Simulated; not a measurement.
System: AlH, net charge 0, singlet state. 
Structure (B3LYP-D3(BJ)/def2-TZVP minimum search):
```xyz
2

Al     0.0000     0.0000    -0.1187
H      0.0000     0.0000     1.5432
```

Atomisation energy built up term by term with the program (kcal/mol; UHF references for open shells; valence terms freeze the core; atomic spin-orbit terms are left out). CBS marks a two-point X^-3 extrapolation of the correlation energy; Hartree-Fock from the larger set (for Q and 5 zeta extrapolated as (X+1)exp(-9√X)).

The Hartree-Fock reference is unstable (checked in the largest basis), which strains HF and MP2. 

```json
[
 {"term": "Hartree-Fock", "basis": "CBS(cc-pV(Q+d)Z,cc-pV(5+d)Z)", "kcal/mol": "…"},
 {"term": "CCSD correlation", "basis": "CBS(cc-pV(Q+d)Z,cc-pV(5+d)Z)", "kcal/mol": "…"},
 {"term": "(T)", "basis": "CBS(cc-pV(Q+d)Z,cc-pV(5+d)Z)", "kcal/mol": "0.21"},
 {"term": "CCSDT - CCSD(T)", "basis": "cc-pV(D+d)Z", "kcal/mol": "-0.01"},
 {"term": "(Q)", "basis": "cc-pV(D+d)Z", "kcal/mol": "0.02"},
 {"term": "core correlation", "basis": "cc-pwCVTZ", "kcal/mol": "-0.18"},
 {"term": "scalar relativity (X2C)", "basis": "cc-pVTZ-DK against cc-pVTZ", "kcal/mol": "-0.08"},
 {"term": "sum: De", "basis": "", "kcal/mol": "…"}
]
```

Complete the blanks.


- Hartree-Fock, kcal/mol: 52.54
- CCSD correlation, kcal/mol: 20.90
- sum: De, kcal/mol: 73.4
